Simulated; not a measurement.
Program: an electronic-structure code. Geometries: PBE0-D4/def2-TZVP. ΔE: electronic, gas phase. CCSD(T)/CBS is the MP2 limit (def2-TZVPP, def2-QZVPP) plus CCSD(T) − MP2 in def2-TZVPP, frozen cores. Double bonds are as drawn, so ΔE can hold a change between cis and trans. Each species was taken in one conformer, which may not be the lowest.

Reaction (isomerisation): `C/C=C/C(F)F` → `CC/C(F)=C\F`

`C/C=C/C(F)F`:

Z-matrix (Å, degrees):
```
C
C 1 1.487
H 1 1.094 2 110.6
H 1 1.091 2 111.9 3 -121.0
H 1 1.094 2 110.8 3 117.9
C 2 1.325 1 124.8 3 120.8
H 2 1.087 1 116.9 3 -59.0
C 6 1.488 2 124.0 1 180.0
H 6 1.087 2 121.4 1 0.4
F 8 1.365 6 109.9 2 124.8
F 8 1.356 6 111.9 2 5.8
H 8 1.097 6 113.2 2 -115.9
```

`CC/C(F)=C\F`:

```xyz
12

C     1.585   -0.346   -0.137
C     0.157   -0.307   -0.671
C    -0.713    0.619    0.087
F    -0.336    1.911    0.033
C    -1.790    0.337    0.804
F    -2.234   -0.921    0.915
H     2.202   -1.011   -0.745
H     1.606   -0.708    0.893
H     2.038    0.647   -0.157
H     0.161    0.011   -1.720
H    -0.295   -1.300   -0.638
H    -2.381    1.070    1.337
```

| species | CCSD/def2-TZVPP energy (Eh) |
| --- | --- |
| `C/C=C/C(F)F` | -355.16425 |
| `CC/C(F)=C\F` | -355.14804 |

(1) Work out ΔE.

Largest T1 diagnostic among the species: 0.011.

Results:

(1) ΔE = (-355.14804) − (-355.16425) = 0.01621 Eh = +42.6 kJ/mol. CCSD(T)/CBS gives +41.2 kJ/mol.

From PBE to PBE0 (25 % exact exchange), in def2-TZVPP and without D4, ΔE moves by +3.7 kJ/mol. In def2-TZVPP, CCSD(T) changes the Hartree–Fock value by −8.8 kJ/mol (the triples alone add −0.9 kJ/mol) and MP2 changes it by −7.3 kJ/mol. Leaving LDA and LC-ωPBE aside and taking each functional with its dispersion term where it has one, the values, not all of them listed here, spread over 9.8 kJ/mol, from PBE-D4 to BHLYP-D4.

Wall-clock times of runs on species here (12 atoms): LC-wPBE/def2-TZVPP single point (2 runs), 2.2 to 2.8 s each; PBE-D4/def2-TZVPP single point (2 runs), 2.7 s each; PBE0-D4/def2-TZVPP single point (2 runs), 3 s each; MP2/def2-QZVPP single point (2 runs), 29 to 32 s each; PBE0-D4/def2-TZVP vibrational analysis (2 runs), 2.5 to 2.9 min each; CCSD(T)/def2-TZVPP single point (2 runs), 5.2 to 5.3 min each. They ran on 4 threads of Arm Neoverse V1 (where recorded). Some hosts were shared, and the program was a development build.
